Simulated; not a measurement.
Consider the formal loss of a carbene: `C/N=C(/O)F` → `[CH2]` (triplet) + `N=C(O)F`.

Isolated molecules relaxed with PBE0-D4/def2-TZVP; ΔE leaves out vibrations. CCSD(T)/CBS is the MP2 limit (def2-TZVPP, def2-QZVPP) plus CCSD(T) − MP2 in def2-TZVPP, frozen cores. This one scheme is used for every species. Functionals use def2-TZVPP. HSE06 is defined as in plane-wave codes. Triplets are unrestricted, without spin–orbit coupling. Each species was taken in one conformer, which may not be the lowest.

| level | ΔE (kJ/mol) | difference from CCSD(T)/CBS |
| --- | --- | --- |
| revPBE-D4 | 400.8 | -5.0 |
| PBE0-D4 | 404.6 | -1.2 |
| HSE06-D4 | 405.0 | -0.8 |
| PBE | 409.5 | 3.7 |
| r2SCANh | 380.5 | -25.3 |
| HSE06 | 401.0 | -4.8 |
| CAM-B3LYP | 401.8 | -4.0 |
| RPA@PBE/def2-TZVPP | 389.7 | -16.1 |
| MP2/def2-SVP | 400.9 | -4.9 |
| CCSD/def2-SVP | 385.2 | -20.6 |
| CCSD(T)/def2-SVP | 393.8 | -12.0 |
| HF/def2-TZVPP | 261.0 | -144.8 |
| MP2/def2-TZVPP | 406.4 | 0.6 |
| CCSD(T)/def2-TZVPP | 394.7 | -11.1 |
| MP2/CBS(def2) | 417.5 | 11.7 |
| CCSD/CBS(def2) | 394.6 | -11.2 |
| CCSD(T)/CBS | 405.8 | 0 |

Largest T1 diagnostic among the species: 0.013.

From r2SCAN to r2SCAN0 (25 % exact exchange), in def2-TZVPP and without D4, ΔE moves by −4.9 kJ/mol. Leaving LDA and LC-ωPBE aside and taking each functional with its dispersion term where it has one, the values, not all of them listed here, spread over 38.8 kJ/mol, from r2SCAN0-D4 to ωB97X-V. LDA lies +74.5 kJ/mol from PBE without D4. In def2-TZVPP, CCSD(T) changes the Hartree–Fock value by +133.7 kJ/mol (the triples alone add +11.3 kJ/mol) and MP2 changes it by +145.3 kJ/mol.

CCSD(T)/CBS has its own doubt, a few kJ/mol and more with outer-core shells, so smaller differences from it don't rank the levels.

Wall-clock times of runs on species here (3 to 9 atoms): PBE-D4/def2-TZVPP single point (3 runs), 0.5 to 1.6 s each on 2 to 4 threads; CCSD(T)/def2-SVP single point (3 runs), 0.46 to 3.3 s each on 2 to 4 threads; CCSD(T)/def2-QZVPP single point, 5.5 s on 2 threads; PBE0-D4/def2-TZVP vibrational analysis (3 runs), 1.9 to 78 s each on 2 to 4 threads. They ran on AMD EPYC 7R13 or Arm Neoverse V2 (where recorded). Some hosts were shared, so the times are rough. The program was a development build.
